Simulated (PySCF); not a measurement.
Functional benchmark on one molecule

Molecule: SMILES Cc1ccco1, C5H6O.

Atom-mapped SMILES (the numbers label the heavy atoms): `[CH3:1][c:2]1[cH:3][cH:4][cH:5][o:6]1`. Each H is labelled by its parent atom.

Geometry PBE0-D3(BJ)/def2-SVP throughout; GIAO in PySCF, gas phase, one conformer, non-relativistic; equivalent atoms averaged; basis pcSseg-2.

Reference values (estimated from measurements, as parent shift plus tabulated substituent increments; solution, not stated per compound (mostly CDCl3 or CCl4); Pretsch, Buehlmann, Badertscher, Structure Determination of Organic Compounds, 4th ed. (2009)): δ(H(C3)) = 5.93 ppm, δ(H(C4)) = 6.23 ppm, δ(H(C5)) = 7.25 ppm. Computed shifts are taken against TMS, calculated as an isolated molecule at each level.

Task: How do the functionals HF, LDA, PBE, BLYP, BP86, OPBE, KT2, KT3, B97-D, B3LYP, PBE0, mPW1PW91, WP04, B97-2, BHandHLYP, CAM-B3LYP, wB97X-D, LC-wPBE perform against the reference? Times are CPU seconds on shared hosts with different chips, so compare them loosely; the GGAs took longer than the global hybrids here, which isn't the general rule, and the cause wasn't traced.

Result: 
```csv
functional,kind,H(C3),H(C4),H(C5),mean abs. error H,core-s
HF,Hartree–Fock,6.18,6.51,7.47,0.25,19
LDA,LDA,6.19,6.48,7.36,0.21,44
PBE,GGA,6.12,6.40,7.38,0.16,53
BLYP,GGA,6.07,6.36,7.35,0.12,53
BP86,GGA,6.11,6.38,7.36,0.15,53
OPBE,GGA,6.15,6.41,7.42,0.19,55
KT2,GGA,6.06,6.33,7.42,0.13,43
KT3,GGA,6.04,6.31,7.42,0.12,43
B97-D,GGA,6.07,6.34,7.36,0.12,43
B3LYP,global hybrid,6.14,6.42,7.39,0.18,29
PBE0,global hybrid,6.19,6.48,7.42,0.23,29
mPW1PW91,global hybrid,6.18,6.46,7.41,0.21,29
WP04,global hybrid,6.01,6.24,7.22,0.04,36
B97-2,global hybrid,6.15,6.42,7.40,0.19,28
BHandHLYP,global hybrid,6.19,6.49,7.44,0.24,28
CAM-B3LYP,range-separated hybrid,6.20,6.50,7.43,0.24,38
wB97X-D,range-separated hybrid,6.21,6.50,7.42,0.24,37
LC-wPBE,range-separated hybrid,6.26,6.56,7.44,0.28,49
```

For ¹H the closest is WP04 (0.04 ppm) and the furthest LC-wPBE (0.28 ppm). One molecule is a small sample, and vibrational and solvent effects are absent from the calculation.

Hardware for the timed runs behind this: one thread of Arm Neoverse V1 or Arm Neoverse V2 (where recorded). Some machines were shared with other jobs.
